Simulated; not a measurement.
Geometry (Å), basis aug-cc-pVDZ:
```xyz
6

C     -1.15561    -0.01939    -0.01978
C      0.24088    -0.01166    -0.00989
N      1.44283     0.00935     0.01143
H     -1.58380    -0.76761    -0.68872
H     -1.51518    -0.12624     1.03235
H     -1.51244     1.01471    -0.24558
```

Output of a run of the program:

```
Functional definition: HF
integrals: 0.19 GiB planned
959 factors; integrals over basis functions are off by at most 1.2e-3 eV
mean field: 0.28 GiB planned
mean field evaluation 1: about -3576.3133 eV, gradient 2.1e1 eV
mean field evaluation 2: about -3576.3262 eV, gradient 2.1e1 eV
mean field evaluation 4: about -3579.3433 eV, gradient 3.3e0 eV
mean field evaluation 8: about -3579.5109 eV, gradient 3.3e-1 eV
mean field evaluation 16: about -3579.5198 eV, gradient 1.1e-4 eV
mean field evaluation 32: about -3579.5197 eV, gradient 2.4e-2 eV
mean field evaluation 64: about -3579.3979 eV, gradient 3.5e-5 eV
mean field evaluation 96: about -3579.4420 eV, gradient 9.3e-1 eV
mean field evaluation 128: about -3579.3979 eV, gradient 1.2e-5 eV
mean field evaluation 160: about -3579.0718 eV, gradient 4.5e0 eV
mean field evaluation 192: about -3579.3955 eV, gradient 1.2e-1 eV
mean field evaluation 224: about -3574.5360 eV, gradient 2.9e-1 eV
mean field evaluation 256: about -3568.9852 eV, gradient 1.3e-1 eV
mean field evaluation 288: about -3579.5189 eV, gradient 7.3e-2 eV
mean field evaluation 320: about -3578.3443 eV, gradient 8.4e-3 eV
mean field -3579.51977451 eV, -131.5449254275 hartree, gradient 1.6e-6 eV, S^2 0.778631; 14 other end points of the search recorded, 0 dependent functions left out
determinant -3579.51977451 eV, -131.5449254275 hartree, with singles and doubles -3590.85166844 eV, -131.9613648485 hartree
determinant -3579.39789851 eV, -131.5404465670 hartree, with singles and doubles -3590.68966729 eV, -131.9554114162 hartree
determinant -3578.34430685 eV, -131.5017277879 hartree, with singles and doubles -3589.74241102 eV, -131.9206003902 hartree
determinant -3579.51977451 eV, -131.5449254275 hartree, with singles and doubles -3590.83933517 eV, -131.9609116091 hartree
determinant -3579.39789851 eV, -131.5404465670 hartree, with singles and doubles -3590.67477038 eV, -131.9548639647 hartree
3 core orbitals not correlated
reference -3579.51977451 eV, -131.5449254275 hartree; 8, 7 occupied and 85, 86 virtual orbitals, 959 factors
densities: 1.13 GiB planned
second order -10.29286547 eV of doubles, -0.00000000 eV of singles
coupled cluster: 0.72 GiB planned
cycle   1  -11.31956083 eV  change   -1.7e-7 eV  update   2.9e-6
cycle   2  -11.31955779 eV  change    3.0e-6 eV  update   2.0e-6
cycle   3  -11.31955697 eV  change    8.2e-7 eV  update   9.3e-7
cycle   4  -11.31955672 eV  change    2.5e-7 eV  update   2.5e-7
cycle   5  -11.31955668 eV  change    4.1e-8 eV  update   9.4e-8
cycle   6  -11.31955667 eV  change    4.6e-9 eV  update   4.3e-8
coupled cluster: 0.73 GiB planned
perturbative correction -0.44538990 eV, -0.0163677769 hartree
the calculation of the forces begins
Total energy: -3591.28472108 eV, -131.9772792395 hartree
Atom 0 at    -1.155608    -0.019392    -0.019785 Å, force    -1.136753     0.099550     0.086448 eV/Å
Atom 1 at     0.240878    -0.011656    -0.009891 Å, force    -1.676827    -0.024603    -0.025552 eV/Å
Atom 2 at     1.442828     0.009346     0.011430 Å, force     2.897429     0.053554     0.054010 eV/Å
Atom 3 at    -1.583799    -0.767614    -0.688719 Å, force    -0.114226    -0.271688    -0.242809 eV/Å
Atom 4 at    -1.515176    -0.126236     1.032350 Å, force     0.014827    -0.079209     0.232859 eV/Å
Atom 5 at    -1.512443     1.014714    -0.245585 Å, force     0.015550     0.222395    -0.104956 eV/Å
Dipole moment:    -0.594253     0.036780     0.031567 e Å
```

Task: Write an input that produces this run.

Result: One answer among several that fit: 
Input:
```yaml
crystal:
  periodic: [false, false, false]
  atoms:
    - {symbol: C, position_ang: [-1.15560758, -0.01939183, -0.01978464]}
    - {symbol: C, position_ang: [0.24087785, -0.01165574, -0.00989118]}
    - {symbol: N, position_ang: [1.44282811, 0.00934582, 0.01142976]}
    - {symbol: H, position_ang: [-1.58379932, -0.76761383, -0.68871887]}
    - {symbol: H, position_ang: [-1.51517606, -0.12623595, 1.03235025]}
    - {symbol: H, position_ang: [-1.51244297, 1.01471445, -0.24558477]}
basis:
  gaussian:
    orbitals: aug-cc-pVDZ
total_charge: 1
magnetization: {spin_polarized: true, initial_magnetization: 1}
correlation: {method: ccsd_t, electrons: outside_noble_gas}
output: {forces: true}
```
